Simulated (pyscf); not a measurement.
Substitution at Si: cyclic H₄O₂Si₂ (SMILES O1[SiH2]O[SiH2]1) + trifluoromethyl (F–C•(F)–F) → cyclic CH₃F₃O₂Si₂ (SMILES FC(F)(F)[SiH]1O[SiH2]O1) + H atom (H•)

Gas phase, doublet surface, charge 0. Bonds broken: Si1–H5. Bonds formed: Si1–C10. PySCF, gas phase, ωB97X-D3(BJ)/def2-SVP geometries.

Transition state (Å):

```xyz
12

Si     0.2811     0.2414    -0.2050
O      0.9998     1.6349    -0.8647
Si    -0.4940     2.1606    -1.4890
O     -1.2112     0.7676    -0.8579
H      1.4836     0.2555     0.9769
H      0.6530    -1.0873    -0.7397
H     -0.9713     3.4222    -0.8754
H     -0.5188     2.2350    -2.9692
F     -0.7792     1.3721     2.0696
C     -0.4926     0.1226     1.6938
F      0.2334    -0.4555     2.6526
F     -1.6255    -0.5711     1.5736
```

One imaginary mode, 396i cm⁻¹; descent along it reached the two sides named, in the forms told below.

```tsv
bond	change	reactant side (Å)	saddle	product side
Si1–H5	breaks	1.483	1.686	3.8
Si1–C10	forms	3.0	2.054	1.919
```

Electronic energies relative to the separated reactants (kJ/mol):

| level | barrier | reaction energy | reverse barrier |
|---|---|---|---|
| ωB97X-D3(BJ)/def2-TZVP | 77.6 | +32.5 | 45.1 |
| PBE/def2-TZVP | 56.2 | +40.5 | 15.8 |
| r²SCAN/def2-TZVP | 60.9 | +49.4 | 11.5 |
| B3LYP-D3(BJ)/def2-TZVP | 77.7 | +49.8 | 27.9 |
| PBE0-D3(BJ)/def2-TZVP | 66.8 | +37.6 | 29.2 |
| M06-2X/def2-TZVP | 80.3 | +34.5 | 45.8 |
| ωB97M-D3(BJ)/def2-TZVP | 79.5 | +33.7 | 45.9 |
| HF/def2-TZVP | 172.7 | +63.9 | 108.7 |

With ωB97M-D3(BJ)/def2-TZVP energies and thermal terms (ideal gas, 1 atm, RRHO with modes under 100 cm⁻¹ raised to 100, one conformer, R ln 2 for chiral ones without a mode under 150 cm⁻¹), in kJ/mol:

```json
[
 {"T (K)": "298", "ΔH‡": "72.6", "ΔG‡": "120.4", "ΔH": "+23.0", "ΔG": "+38.3"},
 {"T (K)": "600", "ΔH‡": "76.6", "ΔG‡": "167.3", "ΔH": "+30.3", "ΔG": "+51.0"},
 {"T (K)": "900", "ΔH‡": "80.6", "ΔG‡": "211.8", "ΔH": "+36.5", "ΔG": "+60.0"},
 {"T (K)": "1200", "ΔH‡": "84.3", "ΔG‡": "255.0", "ΔH": "+42.0", "ΔG": "+66.9"}
]
```

On the reactant side the descent ends in a loose complex of the two reactants, 9.3 kJ/mol under the separated species and 87.0 kJ/mol under the saddle at ωB97X-D3(BJ)/def2-TZVP. On the product side the descent ends in a loose complex of the two products, 0.7 kJ/mol under the separated species and 45.8 kJ/mol under the saddle at ωB97X-D3(BJ)/def2-TZVP. Both cyclic species are four-membered rings closed by Si–O bonds; the two Si atoms sit close across the ring without a regular bond between them. This is the saddle that the search found; another between the same sides may lie lower. The angle at the attacked Si is 68° (front-side attack).
